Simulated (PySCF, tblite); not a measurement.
# C₃H₆OS: Lewis adducts, NMR shifts

Wanted: Lewis adducts, NMR shifts for C₃H₆OS (`CC(=O)CS`).

Programs: tblite 0.8.0 and PySCF 2.14.0, with routines of our own; each step states its level. All values are computed. Atoms count from 0.

## Step 1: The starting structure

11 atoms, charge 0, multiplicity 1; geometry from: start built from the parent or by distance geometry.

## Step 2: Optimising the geometry with GFN2-xTB

What the job is given:

```
{"job": {"kind": "relax", "xc": "GFN2-xTB", "basis": "xTB"}, "charge": 0, "multiplicity": 1}
C      1.474400    -0.190500    -0.387400
C      0.222200    -0.331100     0.457700
O      0.342400    -0.537000     1.698000
C     -1.113200    -0.194800    -0.220100
S     -1.676600     1.504500    -0.106600
H      1.433200    -0.936300    -1.185500
H      1.485600     0.825600    -0.822500
H      2.367200    -0.325500     0.229300
H     -1.820000    -0.868300     0.305300
H     -1.045400    -0.538200    -1.235400
H     -1.658900     1.597000     1.215300
```

Run with:

```bash
> OMP_NUM_THREADS=1 python redox_run.py task.json out
```

One launch serves the whole session: the jobs run in the order shown.

Log:

```text
step      E/eV     max force
  0    -456.21945    3.910
  1    -456.30105    4.359
  2    -456.40516    0.646
  3    -456.41553    0.297
  4    -456.42409    0.289
  5    -456.42736    0.260
  6    -456.43122    0.126
  7    -456.43219    0.086
  8    -456.43286    0.096
  9    -456.43366    0.092
 10    -456.43479    0.125
 11    -456.43581    0.110
 12    -456.43661    0.082
 13    -456.43728    0.081
 14    -456.43801    0.071
 15    -456.43870    0.067
 16    -456.43914    0.046
 17    -456.43941    0.050
 18    -456.43964    0.045
 19    -456.43988    0.045
 20    -456.44009    0.046
 21    -456.44029    0.047
 22    -456.44051    0.042
 23    -456.44080    0.046
 24    -456.44117    0.060
 25    -456.44156    0.069
 26    -456.44195    0.064
 27    -456.44241    0.065
 28    -456.44301    0.089
 29    -456.44384    0.103
 30    -456.44493    0.104
 31    -456.44623    0.108
 32    -456.44754    0.088
 33    -456.44856    0.096
 34    -456.44924    0.089
 35    -456.44985    0.082
 36    -456.45049    0.085
 37    -456.45090    0.055
 38    -456.45097    0.140
 39    -456.45125    0.044
 40    -456.45131    0.026
 41    -456.45139    0.037
 42    -456.45144    0.041
 43    -456.45149    0.029
 44    -456.45152    0.013
 45    -456.45154    0.009
```

The steps of the relaxation: (not every step is listed)

| step | energy from step 0 (eV) | largest force (eV/Å) |
| --- | --- | --- |
| 0 | 0.0000 | 3.9097 |
| 1 | -0.0816 | 4.3590 |
| 2 | -0.1857 | 0.6461 |
| 3 | -0.1961 | 0.2966 |
| 4 | -0.2046 | 0.2891 |
| 5 | -0.2079 | 0.2599 |
| 6 | -0.2118 | 0.1263 |
| 7 | -0.2127 | 0.0861 |
| 8 | -0.2134 | 0.0959 |
| 11 | -0.2164 | 0.1104 |
| 14 | -0.2186 | 0.0713 |
| 17 | -0.2200 | 0.0502 |
| 20 | -0.2206 | 0.0459 |
| 23 | -0.2214 | 0.0463 |
| 26 | -0.2225 | 0.0638 |
| 29 | -0.2244 | 0.1031 |
| 32 | -0.2281 | 0.0875 |
| 35 | -0.2304 | 0.0818 |
| 38 | -0.2315 | 0.1396 |
| 40 | -0.2319 | 0.0258 |
| 41 | -0.2319 | 0.0371 |
| 42 | -0.2320 | 0.0408 |
| 43 | -0.2320 | 0.0291 |
| 44 | -0.2321 | 0.0130 |
| 45 | -0.2321 | 0.0087 |

Distances of close pairs at the start and the end, largest changes first:

| bond | before (Å) | after (Å) | change (Å) |
| --- | --- | --- | --- |
| C1–O2 | 1.263 | 1.204 | -0.059 |
| C3–S4 | 1.794 | 1.831 | +0.038 |
| C3–H8 | 1.109 | 1.089 | -0.019 |
| C0–H6 | 1.105 | 1.088 | -0.018 |
| C0–C1 | 1.517 | 1.502 | -0.015 |
| C3–H9 | 1.074 | 1.088 | +0.014 |
| C1–C3 | 1.504 | 1.515 | +0.011 |
| C0–H7 | 1.093 | 1.087 | -0.007 |

The final coordinates are the input of the step that follows.

## Step 3: Vibrational analysis with GFN2-xTB

What the job is given:

```
{"job": {"kind": "ir", "xc": "GFN2-xTB", "basis": "xTB"}, "charge": 0, "multiplicity": 1}
C      1.418943    -0.127908    -0.358922
C      0.231050    -0.458393     0.498764
O      0.305549    -0.818930     1.644662
C     -1.108500    -0.265548    -0.182175
S     -1.486709     1.526371    -0.177630
H      1.550701    -0.918778    -1.096295
H      1.251796     0.806118    -0.890301
H      2.316275    -0.059706     0.249895
H     -1.904807    -0.790005     0.344891
H     -1.082261    -0.553682    -1.231065
H     -1.481188     1.665802     1.146250
```

Log:

```text
mode    cm-1     km/mol
  1      60.6      7.77
  2     119.1      0.60
  3     168.3      1.71
  4     230.1     54.32
  5     377.6      2.81
  6     498.4     15.77
  7     548.3      2.73
  8     712.6      1.39
  9     779.0     15.05
 10     839.7      4.98
 11     920.1      4.26
 12     996.3     12.89
 13    1011.6     15.39
 14    1100.9      5.79
 15    1185.0    110.13
 16    1193.6     67.78
 17    1367.4     51.95
 18    1414.8      5.04
 19    1445.8      8.67
 20    1453.1      9.68
 21    1773.3    322.26
 22    2440.5    104.88
 23    2997.2      4.51
 24    3015.1      2.68
 25    3021.3      4.72
 26    3037.6      6.80
 27    3060.5      9.09
ZPE 213.937  H(298)-E 233.983  G(298)-E 133.920 kJ/mol  S 335.61 J/(mol K)
```

The strongest bands and the atoms that carry them (share of the mass-weighted mode):

| cm⁻¹ | km/mol | atoms |
| --- | --- | --- |
| 230 | 54.3 | H10 90 % |
| 498 | 15.8 | O2 39 %, C1 14 %, C3 12 % |
| 1012 | 15.4 | H8 15 %, C3 13 %, H10 12 %, C0 11 % |
| 1185 | 110.1 | C1 43 %, H8 35 % |
| 1194 | 67.8 | H9 34 %, C3 20 %, H8 19 %, C1 17 % |
| 1367 | 52.0 | H5 30 %, H6 30 %, C0 20 %, H7 19 % |
| 1773 | 322.3 | C1 62 %, O2 37 % |
| 2440 | 104.9 | H10 97 % |

## Step 4: Relaxing the molecule at PBE0-D3(BJ)/ma-def2-SVP

Settings changed since step 3:

```diff
@@ -1,2 +1,2 @@
-{"job": {"kind": "ir", "xc": "GFN2-xTB", "basis": "xTB"}, "charge": 0, "multiplicity": 1}
+{"job": {"xc": "PBE0", "basis": "ma-def2-SVP", "d3": "d3bj", "grid": 1, "kind": "geom"}, "charge": 0, "multiplicity": 1}
 C      1.418943    -0.127908    -0.358922
```

Log:

```text
step   0  E = -590.73010741  max force = 0.012193
step   1  E = -590.73139414  max force = 0.003615
step   2  E = -590.73145113  max force = 0.000266
step   3  E = -590.73145228  max force = 0.000247
optimisation converged
```

Wall time 15 s (1 thread of Arm Neoverse V2, shared host); peak memory 0.47 GiB.

Relaxation path:

| step | energy from step 0 (eV) | largest force component (eV/Å) |
| --- | --- | --- |
| 0 | 0.0000 | 0.6270 |
| 1 | -0.0350 | 0.1859 |
| 2 | -0.0366 | 0.0137 |
| 3 | -0.0366 | 0.0127 |

Distances of close pairs at the start and the end, largest changes first:

| bond | before (Å) | after (Å) | change (Å) |
| --- | --- | --- | --- |
| S4–H10 | 1.331 | 1.351 | +0.019 |
| C0–H5 | 1.089 | 1.103 | +0.014 |
| C0–H6 | 1.088 | 1.100 | +0.012 |
| C3–H9 | 1.088 | 1.100 | +0.012 |
| C0–H7 | 1.087 | 1.097 | +0.010 |
| C3–S4 | 1.831 | 1.822 | -0.010 |
| C3–H8 | 1.089 | 1.098 | +0.009 |
| C1–O2 | 1.204 | 1.209 | +0.005 |

The final coordinates are the input of the step that follows.

| at the end point | value |
| --- | --- |
| point group (found at 0.08 Å tolerance) | C1 |
| rotational constants (GHz, main isotopes) | 7.122, 2.446, 2.124 |
| dipole moment (D) | 2.03 |

## Step 5: Harmonic vibrations (C3H6OS): PBE0-D3(BJ)/ma-def2-SVP

What the job is given:

```
{"job": {"xc": "PBE0", "basis": "ma-def2-SVP", "d3": "d3bj", "grid": 2, "kind": "hessian"}, "charge": 0, "multiplicity": 1}
C      1.450773    -0.158694    -0.350896
C      0.227270    -0.446610     0.474413
O      0.283278    -0.840756     1.615915
C     -1.118698    -0.211555    -0.185666
S     -1.532950     1.562373    -0.161817
H      1.578947    -0.969244    -1.087910
H      1.336456     0.781407    -0.910228
H      2.340661    -0.116784     0.288932
H     -1.893014    -0.795290     0.329809
H     -1.100183    -0.486782    -1.250835
H     -1.561996     1.686530     1.182769
```

Log:

```text
coarse grid: 9688 points
cycle   1  E = -590.5476188391  dE =  5.070e-01  |g| = 7.292e-01  |ddm| = 3.596e+00
cycle   2  E = -590.1635045469  dE =  3.841e-01  |g| = 1.568e+00  |ddm| = 2.738e+00
cycle   3  E = -590.6584445799  dE = -4.949e-01  |g| = 1.175e-01  |ddm| = 2.057e+00
cycle   4  E = -590.6615626416  dE = -3.118e-03  |g| = 4.870e-02  |ddm| = 2.654e-01
cycle   5  E = -590.6621462190  dE = -5.836e-04  |g| = 7.521e-03  |ddm| = 7.100e-02
cycle   6  E = -590.6621591402  dE = -1.292e-05  |g| = 2.726e-03  |ddm| = 1.526e-02
cycle   7  E = -590.6621607932  dE = -1.653e-06  |g| = 9.400e-04  |ddm| = 4.399e-03
final grid: 88816 points
cycle   8  E = -590.7314487968  dE = -3.376e-06  |g| = 1.144e-02  |ddm| = 3.902e-02
cycle   9  E = -590.7313754226  dE =  7.337e-05  |g| = 2.239e-02  |ddm| = 3.071e-02
cycle  10  E = -590.7314751002  dE = -9.968e-05  |g| = 1.818e-03  |ddm| = 2.144e-02
cycle  11  E = -590.7314758953  dE = -7.951e-07  |g| = 1.519e-04  |ddm| = 2.875e-03
cycle  12  E = -590.7314759012  dE = -5.867e-09  |g| = 7.053e-05  |ddm| = 3.459e-04
cycle  13  E = -590.7314759025  dE = -1.292e-09  |g| = 1.567e-05  |ddm| = 1.122e-04
cycle  14  E = -590.7314759026  dE = -7.094e-11  |g| = 3.525e-06  |ddm| = 2.907e-05
converged SCF energy = -590.7314759026

mode    cm-1
  1      65.9
  2     112.0
  3     190.6
  4     261.8
  5     388.0
  6     517.2
  7     564.0
  8     718.3
  9     794.5
 10     841.0
 11     922.2
 12    1015.0
 13    1056.3
 14    1158.1
 15    1227.4
 16    1277.2
 17    1373.0
 18    1424.6
 19    1438.9
 20    1449.4
 21    1846.5
 22    2714.9
 23    3060.3
 24    3100.5
 25    3153.6
 26    3183.8
 27    3202.5
ZPE 221.654  H(298)-E 241.326  G(298)-E 141.983 kJ/mol  S 333.20 J/(mol K)
```

Run time: 2.7 min. Hardware: 1 thread of Arm Neoverse V2, shared host; peak memory 1.7 GiB.

Zero-point energy 221.65 kJ/mol (xTB gave 213.94).

## Step 6: Single point (C3H6OS): wB97X-D3(BJ)/ma-def2-TZVP

Geometry: PBE0-D3(BJ)/ma-def2-SVP.

Settings changed since step 5:

```diff
@@ -1,2 +1,2 @@
-{"job": {"xc": "PBE0", "basis": "ma-def2-SVP", "d3": "d3bj", "grid": 2, "kind": "hessian"}, "charge": 0, "multiplicity": 1}
+{"job": {"kind": "sp", "xc": "wB97X", "basis": "ma-def2-TZVP", "d3": "d3bj", "grid": 2}, "charge": 0, "multiplicity": 1}
 C      1.450773    -0.158694    -0.350896
```

Log:

```text
coarse grid: 9688 points
cycle   1  E = -591.3719708387  dE =  6.720e-01  |g| = 8.401e-01  |ddm| = 2.363e+00
cycle   2  E = -591.2430760403  dE =  1.289e-01  |g| = 1.265e+00  |ddm| = 1.372e+00
cycle   3  E = -591.5226310930  dE = -2.796e-01  |g| = 5.465e-02  |ddm| = 7.908e-01
cycle   4  E = -591.5235251451  dE = -8.941e-04  |g| = 2.924e-02  |ddm| = 1.307e-01
cycle   5  E = -591.5237563095  dE = -2.312e-04  |g| = 8.715e-03  |ddm| = 4.648e-02
cycle   6  E = -591.5237857039  dE = -2.939e-05  |g| = 2.528e-03  |ddm| = 2.144e-02
cycle   7  E = -591.5237890283  dE = -3.324e-06  |g| = 1.027e-03  |ddm| = 9.587e-03
final grid: 88816 points
cycle   8  E = -591.5208865685  dE = -3.358e-05  |g| = 5.243e-03  |ddm| = 3.922e-02
cycle   9  E = -591.5208841118  dE =  2.457e-06  |g| = 6.587e-03  |ddm| = 6.424e-03
cycle  10  E = -591.5208914988  dE = -7.387e-06  |g| = 5.646e-04  |ddm| = 3.670e-03
cycle  11  E = -591.5208915554  dE = -5.658e-08  |g| = 1.873e-04  |ddm| = 5.735e-04
cycle  12  E = -591.5208915650  dE = -9.602e-09  |g| = 3.604e-05  |ddm| = 2.517e-04
converged SCF energy = -591.5208915650
```

Wall time 7.5 s (1 thread of Arm Neoverse V2, shared host); peak memory 0.95 GiB.

## Step 7: Optimising the geometry with GFN2-xTB

This step treats C₃H₇OS−, `C[C@H]([O-])CS`.

What the job is given:

```
{"job": {"kind": "relax", "xc": "GFN2-xTB", "basis": "xTB"}, "charge": -1, "multiplicity": 1}
C      1.467000    -0.164800    -0.356200
C      0.216500    -0.438000     0.451400
O      0.300700    -0.848400     1.619100
C     -1.121200    -0.196900    -0.206300
S     -1.536200     1.558500    -0.150500
H      1.567900    -0.971000    -1.096700
H      1.336900     0.787200    -0.921200
H      2.352100    -0.107800     0.294000
H     -1.884000    -0.802100     0.328600
H     -1.109500    -0.489500    -1.245500
H     -1.568900     1.682600     1.175900
H      0.290600     0.545300     0.936000
```

Log:

```text
step      E/eV     max force
  0    -472.35639   11.538
  1    -473.80807    5.028
  2    -474.36533    3.306
  3    -474.97919    1.380
  4    -475.06268    1.008
  5    -475.22475    0.915
  6    -475.28737    0.950
  7    -475.37026    0.638
  8    -475.40278    0.573
  9    -475.45637    0.546
 10    -475.47856    0.375
 11    -475.49387    0.356
 12    -475.50367    0.248
 13    -475.51280    0.258
 14    -475.51860    0.191
 15    -475.52248    0.171
 16    -475.52593    0.188
 17    -475.52904    0.148
 18    -475.53154    0.147
 19    -475.53358    0.107
 20    -475.53521    0.109
 21    -475.53656    0.102
 22    -475.53796    0.114
 23    -475.53956    0.109
 24    -475.54135    0.132
 25    -475.54331    0.153
 26    -475.54527    0.128
 27    -475.54713    0.103
 28    -475.54889    0.093
 29    -475.55058    0.114
 30    -475.55256    0.130
 31    -475.55571    0.159
 32    -475.56137    0.215
 33    -475.57049    0.328
 34    -475.57955    0.368
 35    -475.58639    0.342
 36    -475.59417    0.210
 37    -475.59877    0.220
 38    -475.60384    0.250
 39    -475.60880    0.217
 40    -475.61326    0.161
 41    -475.61638    0.160
 42    -475.61962    0.136
 43    -475.62151    0.087
 44    -475.62251    0.083
 45    -475.62302    0.061
 46    -475.62343    0.054
 47    -475.62384    0.054
 48    -475.62433    0.065
 49    -475.62472    0.056
 50    -475.62505    0.053
 51    -475.62538    0.056
 52    -475.62580    0.051
 53    -475.62622    0.048
 54    -475.62650    0.038
 55    -475.62666    0.036
 56    -475.62677    0.029
 57    -475.62686    0.021
 58    -475.62691    0.012
 59    -475.62692    0.010
 60    -475.62694    0.012
 61    -475.62697    0.016
 62    -475.62701    0.018
 63    -475.62708    0.022
 64    -475.62715    0.025
 65    -475.62722    0.029
 66    -475.62728    0.030
 67    -475.62737    0.027
 68    -475.62750    0.031
 69    -475.62765    0.032
 70    -475.62775    0.027
 71    -475.62781    0.024
 72    -475.62785    0.017
 73    -475.62790    0.017
 74    -475.62793    0.016
 75    -475.62795    0.009
```

Step by step: (not every step is listed)

| step | energy from step 0 (eV) | largest force (eV/Å) |
| --- | --- | --- |
| 0 | 0.0000 | 11.5376 |
| 1 | -1.4517 | 5.0277 |
| 2 | -2.0089 | 3.3064 |
| 3 | -2.6228 | 1.3799 |
| 4 | -2.7063 | 1.0078 |
| 5 | -2.8684 | 0.9148 |
| 6 | -2.9310 | 0.9497 |
| 7 | -3.0139 | 0.6381 |
| 8 | -3.0464 | 0.5730 |
| 14 | -3.1622 | 0.1911 |
| 20 | -3.1788 | 0.1093 |
| 26 | -3.1889 | 0.1283 |
| 32 | -3.2050 | 0.2150 |
| 38 | -3.2475 | 0.2502 |
| 44 | -3.2661 | 0.0825 |
| 50 | -3.2687 | 0.0531 |
| 56 | -3.2704 | 0.0295 |
| 62 | -3.2706 | 0.0181 |
| 68 | -3.2711 | 0.0308 |
| 70 | -3.2714 | 0.0275 |
| 71 | -3.2714 | 0.0236 |
| 72 | -3.2715 | 0.0168 |
| 73 | -3.2715 | 0.0166 |
| 74 | -3.2715 | 0.0159 |
| 75 | -3.2716 | 0.0092 |

Distances of close pairs at the start and the end, largest changes first:

| bond | before (Å) | after (Å) | change (Å) |
| --- | --- | --- | --- |
| C1–C3 | 1.510 | 1.577 | +0.067 |
| C1–H11 | 1.099 | 1.159 | +0.061 |
| C1–O2 | 1.241 | 1.296 | +0.056 |
| C0–C1 | 1.513 | 1.562 | +0.049 |
| C0–H6 | 1.115 | 1.091 | -0.024 |
| C3–H8 | 1.111 | 1.092 | -0.019 |
| C3–S4 | 1.805 | 1.823 | +0.018 |
| C3–H9 | 1.080 | 1.091 | +0.011 |

The final coordinates are the input of the step that follows.

## Step 8: Harmonic vibrations with GFN2-xTB

What the job is given:

```
{"job": {"kind": "ir", "xc": "GFN2-xTB", "basis": "xTB"}, "charge": -1, "multiplicity": 1}
C      1.366389     0.019595    -0.327278
C      0.242366    -0.377849     0.681968
O      0.342958    -1.558418     1.207797
C     -1.136318    -0.255584    -0.074355
S     -1.642237     1.444576    -0.493223
H      1.435822    -0.742876    -1.101655
H      1.162327     0.986678    -0.788264
H      2.319388     0.066772     0.197249
H     -1.918814    -0.680673     0.558029
H     -1.105028    -0.810854    -1.013110
H     -0.963224     1.972559     0.533053
H      0.208355     0.491293     1.448305
```

Log:

```text
mode    cm-1     km/mol
  1     110.3     15.09
  2     177.2      6.26
  3     203.5      5.84
  4     247.6     37.31
  5     361.1     19.63
  6     384.4     17.55
  7     486.5      3.84
  8     678.3     19.41
  9     773.0      6.22
 10     781.9     45.59
 11     874.0     22.06
 12     905.3     38.61
 13    1024.5     21.16
 14    1031.0     42.13
 15    1133.2     26.50
 16    1213.0     85.08
 17    1269.5    211.22
 18    1306.9     92.34
 19    1346.1     85.60
 20    1362.1     13.87
 21    1454.5      8.21
 22    1493.9      1.98
 23    1513.9      1.18
 24    2155.2    351.52
 25    2301.5    167.71
 26    2951.3     53.06
 27    2970.9     52.10
 28    2972.3     53.07
 29    3002.1     91.75
 30    3009.8     56.50
ZPE 236.230  H(298)-E 256.207  G(298)-E 156.737 kJ/mol  S 333.62 J/(mol K)
```

Which atoms move in the most intense modes:

| cm⁻¹ | km/mol | atoms |
| --- | --- | --- |
| 1213 | 85.1 | H8 48 %, H9 30 %, C3 16 % |
| 1270 | 211.2 | C1 39 %, O2 29 %, H11 23 % |
| 1307 | 92.3 | H11 60 %, C1 20 % |
| 1346 | 85.6 | H11 71 %, C1 12 % |
| 2155 | 351.5 | H11 95 % |
| 2302 | 167.7 | H10 97 % |
| 3002 | 91.8 | H5 49 %, H7 41 % |
| 3010 | 56.5 | H7 52 %, H5 44 % |

## Step 9: Relaxing the molecule at PBE0-D3(BJ)/ma-def2-SVP

This step treats C3H7OS−, `C[C@H]([O-])CS`.

Settings changed since step 8:

```diff
@@ -1,2 +1,2 @@
-{"job": {"kind": "ir", "xc": "GFN2-xTB", "basis": "xTB"}, "charge": -1, "multiplicity": 1}
+{"job": {"xc": "PBE0", "basis": "ma-def2-SVP", "d3": "d3bj", "grid": 1, "kind": "geom"}, "charge": -1, "multiplicity": 1}
 C      1.366389     0.019595    -0.327278
```

Log:

```text
step   0  E = -591.33716846  max force = 0.015916
step   1  E = -591.33911734  max force = 0.002572
step   2  E = -591.33920251  max force = 0.000591
step   3  E = -591.33922742  max force = 0.000538
step   4  E = -591.33923705  max force = 0.000393
optimisation converged
```

It took 21 s on 1 thread of Arm Neoverse V2, shared host; peak memory 0.54 GiB.

The steps of the relaxation:

| step | energy from step 0 (eV) | largest force component (eV/Å) |
| --- | --- | --- |
| 0 | 0.0000 | 0.8184 |
| 1 | -0.0530 | 0.1323 |
| 2 | -0.0553 | 0.0304 |
| 3 | -0.0560 | 0.0277 |
| 4 | -0.0563 | 0.0202 |

Distances of close pairs at the start and the end, largest changes first:

| bond | before (Å) | after (Å) | change (Å) |
| --- | --- | --- | --- |
| C1–O2 | 1.296 | 1.318 | +0.022 |
| C3–S4 | 1.823 | 1.843 | +0.020 |
| S4–H10 | 1.339 | 1.355 | +0.016 |
| C0–H5 | 1.089 | 1.105 | +0.016 |
| C0–C1 | 1.562 | 1.547 | -0.015 |
| C0–H6 | 1.091 | 1.105 | +0.015 |
| C1–C3 | 1.577 | 1.563 | -0.014 |
| C0–H7 | 1.089 | 1.102 | +0.013 |

The final coordinates are the input of the step that follows.

| at the end point | value |
| --- | --- |
| point group (found at 0.08 Å tolerance) | C1 |
| rotational constants (GHz, main isotopes) | 7.846, 2.186, 1.847 |

## Step 10: Harmonic vibrations (C3H7OS−): PBE0-D3(BJ)/ma-def2-SVP

What the job is given:

```
{"job": {"xc": "PBE0", "basis": "ma-def2-SVP", "d3": "d3bj", "grid": 2, "kind": "hessian"}, "charge": -1, "multiplicity": 1}
C      1.381969    -0.004331    -0.272108
C      0.215645    -0.379065     0.672799
O      0.309558    -1.587788     1.190775
C     -1.144217    -0.226732    -0.082927
S     -1.606839     1.473156    -0.622996
H      1.430084    -0.743920    -1.091114
H      1.293218     1.007964    -0.707237
H      2.326035    -0.072742     0.291778
H     -1.930511    -0.613500     0.581266
H     -1.125654    -0.845969    -0.994923
H     -1.006575     2.085505     0.426109
H      0.178394     0.476373     1.443474
```

Log:

```text
coarse grid: 10312 points
cycle   1  E = -591.0672782234  dE =  3.640e-01  |g| = 9.098e-01  |ddm| = 3.620e+00
cycle   2  E = -586.2592749990  dE =  4.808e+00  |g| = 3.232e+00  |ddm| = 2.549e+02
cycle   3  E = -591.2162031345  dE = -4.957e+00  |g| = 3.978e-01  |ddm| = 2.547e+02
cycle   4  E = -591.2587780831  dE = -4.257e-02  |g| = 2.083e-01  |ddm| = 1.321e+00
cycle   5  E = -591.2694653085  dE = -1.069e-02  |g| = 3.780e-02  |ddm| = 6.099e-01
cycle   6  E = -591.2697674951  dE = -3.022e-04  |g| = 1.714e-02  |ddm| = 1.243e-01
cycle   7  E = -591.2698389650  dE = -7.147e-05  |g| = 5.344e-03  |ddm| = 3.615e-02
cycle   8  E = -591.2698452645  dE = -6.299e-06  |g| = 1.462e-03  |ddm| = 1.201e-02
final grid: 94184 points
cycle   9  E = -591.3391853668  dE = -1.595e-05  |g| = 9.521e-03  |ddm| = 1.006e-01
cycle  10  E = -591.3391421025  dE =  4.326e-05  |g| = 1.752e-02  |ddm| = 5.588e-02
cycle  11  E = -591.3392030472  dE = -6.094e-05  |g| = 1.913e-03  |ddm| = 4.926e-02
cycle  12  E = -591.3392039839  dE = -9.367e-07  |g| = 2.547e-04  |ddm| = 6.702e-03
cycle  13  E = -591.3392040008  dE = -1.683e-08  |g| = 9.778e-05  |ddm| = 1.379e-03
cycle  14  E = -591.3392040033  dE = -2.552e-09  |g| = 2.237e-05  |ddm| = 2.123e-04
cycle  15  E = -591.3392040034  dE = -1.387e-10  |g| = 7.063e-06  |ddm| = 1.156e-04
cycle  16  E = -591.3392040035  dE = -1.023e-11  |g| = 1.662e-06  |ddm| = 2.800e-05
converged SCF energy = -591.3392040035

mode    cm-1
  1     123.3
  2     185.3
  3     219.9
  4     247.3
  5     376.3
  6     403.7
  7     485.1
  8     679.1
  9     778.4
 10     796.5
 11     886.4
 12     924.9
 13    1049.7
 14    1086.4
 15    1164.1
 16    1195.7
 17    1267.3
 18    1301.8
 19    1325.2
 20    1342.6
 21    1421.8
 22    1437.0
 23    1451.6
 24    2507.3
 25    2655.4
 26    3009.5
 27    3074.0
 28    3101.9
 29    3126.8
 30    3154.3
ZPE 243.911  H(298)-E 263.587  G(298)-E 164.745 kJ/mol  S 331.52 J/(mol K)
```

Wall time 3.4 min (1 thread of Arm Neoverse V2, shared host); peak memory 1.8 GiB.

Zero-point energy 243.91 kJ/mol (xTB gave 236.23).

(Part 1 of 2 ends here.)
